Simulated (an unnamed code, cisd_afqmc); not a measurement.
Species: CH4N, charge 0, doublet. CH4N (SMILES C[NH], doublet).
B3LYP-D3(BJ)/def2-TZVP minimum from the unnamed code:
```xyz
6

C      0.0571     0.6220     0.0514
N     -0.0053    -0.8134     0.0521
H     -0.9486     1.0689     0.0351
H     -0.5105    -1.0936    -0.7957
H      0.5859     0.9841     0.9335
H      0.5674     1.0026    -0.8464
```
Charge 0, spin multiplicity 2.

Atomisation energy term by term, kcal/mol (programs: unnamed code, cisd_afqmc). UHF or UKS for unpaired electrons; spin-orbit terms are left out. Cores are frozen in correlated methods. Rows without X2C or -DK are non-relativistic. The Monte Carlo rows (phaseless AFQMC, CISD trial, step 0.005/hartree) carry one-sigma bars that omit the constraint's bias. Outlying blocks are dropped, and bars are widened where a walk drifts. Over all cases where full CI ran beside it in this data, AFQMC minus full CI had a median of +0.1 mEh and passed +0.4 mEh in a tenth of the cases. CBS(X,Y): correlation extrapolated as X^-3, Hartree-Fock from the larger set (Q,5: extrapolated as (X+1)exp(-9√X)). A bracket is a step between two methods taken in the basis named. 'core' is core correlation in cc-pwCVTZ, 'X2C' scalar relativity in cc-pVTZ-DK, both at CCSD(T). For partners of very few electrons the exact lower level stands in for a higher one.

```tsv
term	basis	kcal/mol
Hartree-Fock	CBS(cc-pVQZ,cc-pV5Z)	339.85
CCSD correlation	CBS(cc-pVQZ,cc-pV5Z)	126.94
(T)	CBS(cc-pVQZ,cc-pV5Z)	6.25
CCSDT(Q) - CCSD(T)	cc-pVTZ	0.19
core correlation	cc-pwCVTZ	1.53
scalar relativity	X2C, cc-pVTZ-DK	-0.36
minus zero-point energy	B3LYP-D3(BJ)/def2-TZVP, harmonic	-30.49
sum: D0		443.9
```

The step beyond CCSD(T) by other levels: AFQMC/CISD in cc-pVDZ 0.30 ± 0.16; CCSDT(Q) in cc-pVDZ 0.40 kcal/mol.
